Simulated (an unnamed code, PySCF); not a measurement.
The same groups moved round the core (propene methyl). Isolated molecules, 0 K electronic values unless said otherwise. One relaxed conformer stands for each flexible species; it need not be the lowest. Strings in code marks are SMILES.

Quantity: vertical ionisation energy (energy after one electron is removed minus that of the parent at the parent's geometry), in eV.

Level 1: frozen-core MP2/cc-pVTZ // PBE0-D3(BJ)/def2-TZVP (unnamed code)
Level 2: PBE/6-31G* // PBE0-D3(BJ)/def2-TZVP (PySCF)
Level 3: SVWN5/6-31G* // PBE0-D3(BJ)/def2-TZVP (PySCF)
Level 4: HF/cc-pVTZ // PBE0-D3(BJ)/def2-TZVP (unnamed code)

| species | level 2 | level 3 | level 4 |
|---|---|---|---|
| `C=CCC` (C–C–C–C torsion 120°) | 9.38 | 9.59 | 8.28 |
| `C/C=C/C` | 8.84 | 9.00 | 7.85 |
| `C=C(C)C` | 9.02 | 9.22 | 7.91 |

Q: What does level 1 give for each, and how far do the other levels lie from it on average?

A: 
- `C=CCC` (C–C–C–C torsion 120°): 9.97
- `C/C=C/C`: 9.49
- `C=C(C)C`: 9.59
Mean absolute difference from level 1, which has limits of its own, over these rows (drawn at random from the members that have all these levels): level 2 0.60 eV, level 3 0.411 eV, level 4 1.67 eV.
